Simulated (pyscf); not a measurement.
H₂N–GaH₂ + H₂O → H₂N–GaH–OH + H₂, a four-centre exchange (singlet surface; Ga–H, H–O broken, Ga–O, H–H formed). Optimised with ωB97X-D3(BJ)/def2-SVP in PySCF. Energies in kcal/mol from the separated reactants.

Small-basis levels: PySCF, no dispersion term, spherical d functions. AM1 to PM7: differences of heats of formation from MOPAC, which are fitted to 298 K values and so differ in kind from electronic energies by zero-point and thermal terms. GFN2-xTB: tblite. Cost: rough CPU time at the saddle relative to B3LYP/6-31G*+LANL2DZ, from one job on a shared machine.

| level | barrier | reaction energy | cost |
|---|---|---|---|
| HF/6-31G*+LANL2DZ | 28.2 | -13.0 | 0.2 |
| MP2/6-31G*+LANL2DZ | 14.4 | -22.5 | 0.2 |
| SVWN5/6-31G*+LANL2DZ | -2.5 | -16.8 | 1 |
| B3LYP/3-21G | -9.8 | -35.0 | 1 |
| B3LYP/6-31G*+LANL2DZ | 11.7 | -18.0 | 1 |
| GFN2-xTB | 0.4 | -18.3 | – |
| PM3 | 16.3 | -13.9 | – |
| PM6 | 32.5 | -20.7 | – |
| PM7 | 14.3 | -30.9 | – |
| ωB97M-D3(BJ)/def2-TZVP | 16.1 | -9.3 | – |

Against the last row the barrier runs from -25.9 (B3LYP/3-21G) to +16.4 kcal/mol (PM6). At SVWN5/6-31G*+LANL2DZ, B3LYP/3-21G this geometry lies under one side, so the entry may be no barrier of that level: it is a single point on another level's saddle. ωB97M-D3(BJ)/def2-TZVP has limits of its own. On the reactant side the descent ends in an adduct with a Ga–O contact, 10.3 kcal/mol under the separated species and 25.0 kcal/mol under the saddle at ωB97X-D3(BJ)/def2-TZVP. What is counted as formed (Ga–O) is already present as a longer contact in the reactant adduct; forming that adduct is a step of its own. At the saddle there is also a short Ga–H contact that neither side keeps. This is the saddle that the search found; another between the same sides may lie lower. In the def2 sets elements up to Kr have no core potential.
